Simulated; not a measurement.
Born–Oppenheimer molecular dynamics of C₃H₇NS (12 atoms, charge 0, multiplicity 1). It goes on from the last frame of an earlier run, with new velocities.

Theory: UKS B3LYP-D4/STO-3G.

| Quantity | Value |
| --- | --- |
| ensemble | NVT, Langevin thermostat |
| time step | 0.25 fs |
| steps asked | 264 |
| set temperature | 400 K |
| friction | 0.005 /fs |
| seed | 222428 |

Frames 1.25 fs apart, positions in Å.

Velocities at 37.5 fs (Å/ps):

```
C 8.71 -2.69 -1.85
C -4.74 -1.73 9.02
N -12.91 4.51 -12.97
C 13.05 2.22 -3.62
S 0.91 -2.52 5.24
H 9.64 27.78 -5.83
H -11.15 -16.26 -14.62
H 25.05 46.28 -16.81
H 20.75 -43.43 -4.99
H 52.98 10.62 -12.76
H -72.47 -32.91 11.46
H -15.65 52.70 -10.53
```

```xyz
12
Properties=species:S:1:pos:R:3 time_fs=37.5 energy_less_start_eV=-1.203 T=1016
C -1.205 0.420 0.817
C 0.184 0.297 0.004
N 1.542 0.512 0.615
C 0.336 -1.027 -0.825
S 0.159 0.532 -1.857
H -1.431 1.399 1.438
H -1.958 0.174 0.024
H -1.274 -0.453 1.418
H 2.079 0.579 -0.249
H 1.720 1.470 1.024
H -0.570 -1.671 -0.716
H 1.293 -1.462 -0.735
12
Properties=species:S:1:pos:R:3 time_fs=38.8 energy_less_start_eV=-0.733 T=699
C -1.193 0.419 0.813
C 0.177 0.295 0.015
N 1.526 0.518 0.599
C 0.349 -1.023 -0.830
S 0.160 0.528 -1.851
H -1.417 1.415 1.419
H -1.972 0.162 0.009
H -1.242 -0.412 1.415
H 2.117 0.523 -0.264
H 1.777 1.488 1.008
H -0.647 -1.709 -0.707
H 1.291 -1.408 -0.750
12
Properties=species:S:1:pos:R:3 time_fs=40.0 energy_less_start_eV=-0.775 T=702
C -1.182 0.421 0.806
C 0.170 0.293 0.025
N 1.512 0.525 0.584
C 0.353 -1.017 -0.834
S 0.162 0.524 -1.844
H -1.394 1.397 1.374
H -1.976 0.170 0.011
H -1.213 -0.407 1.453
H 2.161 0.464 -0.285
H 1.812 1.499 0.988
H -0.676 -1.725 -0.714
H 1.331 -1.387 -0.768
12
Properties=species:S:1:pos:R:3 time_fs=41.2 energy_less_start_eV=-1.040 T=870
C -1.172 0.426 0.797
C 0.165 0.291 0.033
N 1.502 0.534 0.571
C 0.348 -1.009 -0.837
S 0.163 0.520 -1.836
H -1.362 1.363 1.315
H -1.967 0.191 0.031
H -1.189 -0.424 1.523
H 2.195 0.405 -0.290
H 1.825 1.498 0.958
H -0.647 -1.717 -0.733
H 1.395 -1.392 -0.785
12
Properties=species:S:1:pos:R:3 time_fs=42.5 energy_less_start_eV=-1.053 T=859
C -1.161 0.430 0.787
C 0.160 0.289 0.036
N 1.496 0.543 0.558
C 0.339 -1.003 -0.838
S 0.164 0.516 -1.829
H -1.327 1.335 1.260
H -1.952 0.222 0.060
H -1.169 -0.436 1.594
H 2.207 0.352 -0.268
H 1.814 1.487 0.918
H -0.566 -1.689 -0.758
H 1.444 -1.407 -0.802
12
Properties=species:S:1:pos:R:3 time_fs=43.8 energy_less_start_eV=-0.939 T=791
C -1.148 0.428 0.779
C 0.158 0.286 0.036
N 1.493 0.553 0.547
C 0.331 -0.996 -0.838
S 0.164 0.511 -1.821
H -1.294 1.348 1.224
H -1.940 0.254 0.086
H -1.152 -0.418 1.643
H 2.196 0.304 -0.221
H 1.784 1.479 0.875
H -0.463 -1.661 -0.788
H 1.451 -1.425 -0.820
12
Properties=species:S:1:pos:R:3 time_fs=45.0 energy_less_start_eV=-0.993 T=810
C -1.135 0.420 0.774
C 0.158 0.283 0.032
N 1.493 0.562 0.538
C 0.329 -0.987 -0.839
S 0.165 0.506 -1.813
H -1.267 1.404 1.210
H -1.946 0.281 0.101
H -1.142 -0.370 1.659
H 2.176 0.259 -0.168
H 1.742 1.492 0.839
H -0.387 -1.666 -0.824
H 1.413 -1.437 -0.835
12
Properties=species:S:1:pos:R:3 time_fs=46.2 energy_less_start_eV=-1.358 T=1033
C -1.121 0.411 0.774
C 0.161 0.279 0.026
N 1.494 0.570 0.531
C 0.334 -0.973 -0.839
S 0.165 0.502 -1.806
H -1.242 1.475 1.202
H -1.965 0.299 0.103
H -1.136 -0.296 1.645
H 2.165 0.215 -0.122
H 1.699 1.534 0.811
H -0.375 -1.726 -0.863
H 1.337 -1.441 -0.842
12
Properties=species:S:1:pos:R:3 time_fs=47.5 energy_less_start_eV=-1.114 T=868
C -1.108 0.405 0.778
C 0.167 0.274 0.015
N 1.494 0.578 0.527
C 0.342 -0.959 -0.838
S 0.165 0.498 -1.799
H -1.215 1.526 1.191
H -1.991 0.310 0.102
H -1.135 -0.216 1.621
H 2.177 0.169 -0.094
H 1.655 1.589 0.785
H -0.405 -1.813 -0.899
H 1.263 -1.444 -0.843
12
Properties=species:S:1:pos:R:3 time_fs=48.8 energy_less_start_eV=-0.607 T=512
C -1.095 0.405 0.782
C 0.175 0.268 0.002
N 1.492 0.587 0.528
C 0.346 -0.948 -0.838
S 0.164 0.495 -1.793
H -1.184 1.536 1.169
H -2.009 0.307 0.107
H -1.138 -0.163 1.619
H 2.209 0.127 -0.080
H 1.612 1.640 0.751
H -0.437 -1.877 -0.929
H 1.232 -1.460 -0.838
12
Properties=species:S:1:pos:R:3 time_fs=50.0 energy_less_start_eV=-0.758 T=655
C -1.087 0.414 0.782
C 0.185 0.262 -0.011
N 1.490 0.596 0.532
C 0.343 -0.943 -0.839
S 0.162 0.493 -1.788
H -1.148 1.507 1.134
H -2.006 0.295 0.125
H -1.142 -0.146 1.666
H 2.245 0.099 -0.063
H 1.572 1.670 0.703
H -0.451 -1.896 -0.945
H 1.255 -1.495 -0.829
12
Properties=species:S:1:pos:R:3 time_fs=51.2 energy_less_start_eV=-1.044 T=789
C -1.081 0.427 0.781
C 0.195 0.254 -0.024
N 1.488 0.606 0.538
C 0.336 -0.947 -0.842
S 0.160 0.492 -1.785
H -1.111 1.462 1.091
H -1.983 0.278 0.155
H -1.148 -0.153 1.736
H 2.271 0.094 -0.033
H 1.539 1.675 0.642
H -0.439 -1.865 -0.952
H 1.307 -1.533 -0.815
```

Of the whole run (66 fs, mean temperature of the second half 884 K): The mean temperature of the second half is 121 % above the set value. A run of 0.066 ps of so small a system gives no equilibrium averages. Limits of this set-up: minimal basis.

Run time: 11 min on 1 CPU thread of a shared host.
